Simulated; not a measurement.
# Structure relaxation of CsNa₃

All numbers below come from DFT PBE, scalar-relativistic, plane waves, PAW.

CsNa₃ was placed on the A15 structure type (Pm-3n, No. 223), with Cs in place of Si, Na in place of Cr, at a guessed volume.

Input of the last, converged step (default PAW datasets):

```yaml
crystal:
  lattice:
    - [7.4915448584, 0.0, 0.0]
    - [0.0, 7.4915448584, 0.0]
    - [0.0, 0.0, 7.4915448584]
  atoms:
    - { symbol: Cs, position: [0.0, 0.0, 0.0] }
    - { symbol: Cs, position: [0.5, 0.5, 0.5] }
    - { symbol: Na, position: [0.0, 0.5, 0.25] }
    - { symbol: Na, position: [0.0, 0.5, 0.75] }
    - { symbol: Na, position: [0.25, 0.0, 0.5] }
    - { symbol: Na, position: [0.75, 0.0, 0.5] }
    - { symbol: Na, position: [0.5, 0.75, 0.0] }
    - { symbol: Na, position: [0.5, 0.25, 0.0] }
basis:
  ecutwfc: 420
kpoints:
  mp_grid: { grid: [6, 6, 6] }
hamiltonian:
  xc: pbe
scf:
  occupations: { method: gaussian, width: 0.1 }
output:
  forces: true
  stress: true
  eigenvalues: true
relax:
  adjacent_minimum: "off"
  f_tol: 0.01
  max_steps: 80
  cell: { stress_tol: 0.05 }
```

Launched as:

```bash
dft run input.yaml --threads 1 --pin off --max-ram 2560MiB --backend cpu --events-out ev --progress --plain --runs-dir out
```

The run took 48 s on 1 thread of Arm Neoverse V2 (shared host), peak memory 0.67 GiB.

The program printed at the end:

```
SCF converged after 5 iterations
Free energy (F): -20259.477946 eV
Harris-Foulkes:  -20259.477946 eV  (|F-HF|=3.64e-12)
Internal energy: -20259.458404 eV  (E = F + TS)
E sigma→0 (E₀):  -20259.468175 eV
Entropy (-TS):   -0.019542 eV (-2.443 meV/atom)
Fermi energy:    2.091573 eV
--- Per-component energies (eV) ---
  E_band       = -1612.586269
  E_kinetic    = 1003.451889
  E_local      = -9731.152802  (includes V_loc(G=0)·N_el)
  E_nonlocal   = 750.717842
  E_hartree    = 3595.551468
  E_xc         = -576.113956
  E_vxc        = -545.134675  (∫ρ·V_xc dr)
  E_paw        = -11712.626188  (= ΣΔE_a)
  E_vpaw       = -281.571355  (= ΣTr[D̂ρ^β])
  E_aug_tail   = -0.000195  (compensation charges beyond the density's cutoff)
  E_ewald      = -3589.286462
  E_smearing   = -0.019542  (= −TS)
  E_closure    =  0.000000  (closes the sum)
  Σ components = -20259.477946   (vs F -20259.477946, Δ=0.00e0)
--- Forces (eV/Å), atoms counted from 1 ---
  atom   1  Cs     0.00000000     0.00000000     0.00000000
  atom   2  Cs     0.00000000     0.00000000     0.00000000
  atom   3  Na     0.00000000     0.00000000     0.00000000
  atom   4  Na     0.00000000     0.00000000     0.00000000
  atom   5  Na     0.00000000     0.00000000     0.00000000
  atom   6  Na     0.00000000     0.00000000     0.00000000
  atom   7  Na     0.00000000     0.00000000     0.00000000
  atom   8  Na     0.00000000     0.00000000     0.00000000
  max |Σ_I F_I| component: 4.63e-18 eV/Å
--- Stress (GPa, compression-positive) ---
        0.040425       0.000000       0.000000
        0.000000       0.040425       0.000000
        0.000000       0.000000       0.040425
  P = ⅓ Tr σ = 0.0404 GPa (0.404 kbar)
--- Relaxed structure (1 steps of the walk, 1 accepted, 1 SCFs on fresh bases) ---
  F+E_penalty+E_count = -20259.47794567 eV   max|allowed force component| = 2.349e-18 eV/Å   (the final SCF, on the basis selected at the relaxed cell)
  cell:  # Å, volume = 420.4498 Å³
    - [7.491545, 0.0, 0.0]
    - [0.0, 7.491545, 0.0]
    - [0.0, 0.0, 7.491545]
  atoms:
    - { symbol: Cs, position: [0.0, 0.0, 0.0] }
    - { symbol: Cs, position: [0.5, 0.5, 0.5] }
    - { symbol: Na, position: [0.0, 0.5, 0.25] }
    - { symbol: Na, position: [0.0, 0.5, 0.750000] }
    - { symbol: Na, position: [0.25, 0.0, 0.5] }
    - { symbol: Na, position: [0.750000, 0.0, 0.5] }
    - { symbol: Na, position: [0.5, 0.750000, 0.0] }
    - { symbol: Na, position: [0.5, 0.25, 0.0] }
```

Total energies depend on the potentials used, so only differences within one code and one set of settings carry meaning.

The result has space group Pm-3n (No. 223). Cs is coordinated by 12 Na at 4.19 Å; Na has 2 Na at 3.75 Å, 4 Cs at 4.19 Å and 8 Na at 4.59 Å.

Against the elements it lies at 0.07 eV/atom. Energies over the elements count from the elements' standard structures at the same level, with no empirical corrections.

For metals, differences of a few meV/atom aren't resolved.

Symmetry constrained the relaxation, so the result can be a saddle point.